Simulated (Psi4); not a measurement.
**M06-2X/6-311+G(d,p) (sweep point 4) run of BH2F (SMILES BF)**

What is the vertical ionisation energy of BH2F at M06-2X/6-311+G** (sweep point 4)? 

Program for the calculation: Psi4 1.11.

4 further runs of the same task are left out: 4 set aside as unsound or not needed.

## 1. The molecule

BH2F: 4 atoms, total charge 0, spin state singlet. SMILES: `BF`. The shape is that of a PBE0-D4/def2-TZVP optimisation.

Bond lengths: B1–F2 1.317 Å, B1–H3 1.197 Å, B1–H4 1.198 Å. Angles: F2–B1–H3 117.8°, F2–B1–H4 117.8°, H3–B1–H4 124.4°.

## 2. The energy at M06-2X/6-311+G(d,p) (sweep point 4)

Input file calc.dat:

```
memory 1600 MB

molecule system {
  B     -0.027300    -0.004000    -0.030800
  F      1.061200    -0.296700     0.649900
  H     -1.012500    -0.649100     0.186200
  H      0.034200     0.889600    -0.825600
  symmetry c1
}

set basis 6-311+G**
set reference rks
set puream true
set scf_type pk
set dft_radial_points 50
set dft_spherical_points 194

energy("m06-2x")
print_variables()
```

Command:

```
psi4 -n 1 calc.dat calc.out
```

calc.out (excerpt; [...] marks lines left out):

```text
[...]
  Running in c1 symmetry.
[...]
  Nuclear repulsion =   27.175758468175218
[...]
  Multiplicity = 1
[...]
  Nalpha       = 8
  Nbeta        = 8
[...]
    Number of basis functions: 56
[...]
   @RKS iter   1:  -125.88418446574508   -6.13746e-01   5.29765e-03 ADIIS/DIIS
[...]
   @RKS iter   7:  -125.91450197359219   -3.95850e-09   1.82696e-07 DIIS
[...]
    Orbital Energies [Eh]
    ---------------------
    Doubly Occupied:
       1A    -25.258339     2A     -7.110644     3A     -1.370003
       4A     -0.666232     5A     -0.581590     6A     -0.559452
       7A     -0.525216     8A     -0.398203
[...]
  @RKS Final Energy:  -125.91450197359219
   => Energetics <=
    Nuclear Repulsion Energy =             27.1757584681752178
    One-Electron Energy =                -227.2139153697338543
    Two-Electron Energy =                  81.4370058127929326
    DFT Exchange-Correlation Energy =      -7.3133508848264901
    Empirical Dispersion Energy =           0.0000000000000000
    VV10 Nonlocal Energy =                  0.0000000000000000
    Total Energy =                       -125.9145019735921949
[...]
 Multipole Moments:
 ------------------------------------------------------------------------------------
     Multipole            Electronic (a.u.)      Nuclear  (a.u.)        Total (a.u.)
 ------------------------------------------------------------------------------------
 L = 1.  Multiply by 2.5417464519 to convert [e a0] to [Debye]
 Dipole X            :          1.5778340           -1.8791707           -0.3013367
 Dipole Y            :         -0.4244561            0.5054210            0.0809649
 Dipole Z            :          0.9869321           -1.1752995           -0.1883674
 Magnitude           :                                                    0.3644741
[...]
```

Wall time 4.2 s (1 thread of Intel Xeon Platinum 8375C at 2.90GHz (Ice Lake), shared host); peak memory 0.36 GiB.

## 3. The doublet cation, same level

Input file input.dat:

```
memory 1600 mb

molecule molecule1 {
  1 2
  B     -0.027300    -0.004000    -0.030800
  F      1.061200    -0.296700     0.649900
  H     -1.012500    -0.649100     0.186200
  H      0.034200     0.889600    -0.825600
  symmetry c1
}

set globals {
  basis 6-311+G**
  reference uks
  puream true
  scf_type pk
  dft_radial_points 50
  dft_spherical_points 194
  maxiter 100
}

e, wfn = energy('m06-2x', return_wfn=True)
```

Command:

```
psi4 -i input.dat -o output.dat -n 1
```

output.dat (excerpt; [...] marks lines left out):

```text
[...]
  Running in c1 symmetry.
[...]
  Nuclear repulsion =   27.175758468175218
[...]
  Multiplicity = 2
[...]
  Nalpha       = 8
  Nbeta        = 7
[...]
    Number of basis functions: 56
[...]
   @UKS iter   1:  -125.43141793390609   -1.60979e-01   3.34882e-03 DIIS/ADIIS
[...]
   @UKS iter   9:  -125.44829731604004   -8.45780e-09   2.98047e-07 DIIS
[...]
   @S^2 Observed:                7.586271952E-01
[...]
    Orbital Energies [Eh]
    ---------------------
    Alpha Occupied:
       1A    -25.631115     2A     -7.487880     3A     -1.722989
       4A     -1.014188     5A     -0.947483     6A     -0.898692
       7A     -0.897647     8A     -0.786042
    Alpha Virtual:
       9A     -0.313902    10A     -0.170748    11A     -0.152424
      12A     -0.128016    13A     -0.108582    14A     -0.106606
      15A     -0.040666    16A     -0.039932    17A      0.056814
      18A      0.074180    19A      0.081124    20A      0.122325
      21A      0.153187    22A      0.169493    23A      0.206541
      24A      0.242297    25A      0.271744    26A      0.281978
[...]
  @UKS Final Energy:  -125.44829731604004
   => Energetics <=
    Nuclear Repulsion Energy =             27.1757584681752178
    One-Electron Energy =                -221.6063781511012394
    Two-Electron Energy =                  76.1056511510924167
    DFT Exchange-Correlation Energy =      -7.1233287842064339
    Empirical Dispersion Energy =           0.0000000000000000
    VV10 Nonlocal Energy =                  0.0000000000000000
    Total Energy =                       -125.4482973160400405
[...]
 Multipole Moments:
 ------------------------------------------------------------------------------------
     Multipole            Electronic (a.u.)      Nuclear  (a.u.)        Total (a.u.)
 ------------------------------------------------------------------------------------
 L = 1.  Multiply by 2.5417464519 to convert [e a0] to [Debye]
 Dipole X            :          0.4143254           -1.8791707           -1.4648453
 Dipole Y            :         -0.1113885            0.5054210            0.3940325
 Dipole Z            :          0.2591240           -1.1752995           -0.9161755
 Magnitude           :                                                    1.7721204
[...]
```

It took 5.4 s on 1 thread of Intel Xeon Platinum 8375C at 2.90GHz (Ice Lake), shared host; peak memory 0.36 GiB.

## 4. Summary of results

At M06-2X/6-311+G** (sweep point 4):

```
                                          quantity          value
                        singlet BH2F: total energy  -125.91450 Eh
                       singlet BH2F: dipole moment         0.93 D
                         singlet BH2F: HOMO energy      -10.84 eV
                         singlet BH2F: LUMO energy       -0.42 eV
                       singlet BH2F: HOMO–LUMO gap       10.41 eV
                      doublet cation: total energy  -125.44830 Eh
doublet cation: HOMO energy (highest over α and β)      -21.39 eV
 doublet cation: LUMO energy (lowest over α and β)      -14.60 eV
                              doublet cation: ⟨S²⟩          0.759
vertical ionisation energy (to the doublet cation)      12.686 eV
```

What this shows: The vertical ionisation energy comes to 12.69 eV (1224 kJ/mol). The negative HOMO energy of the first species, 10.84 eV, lies 1.85 eV below that difference.
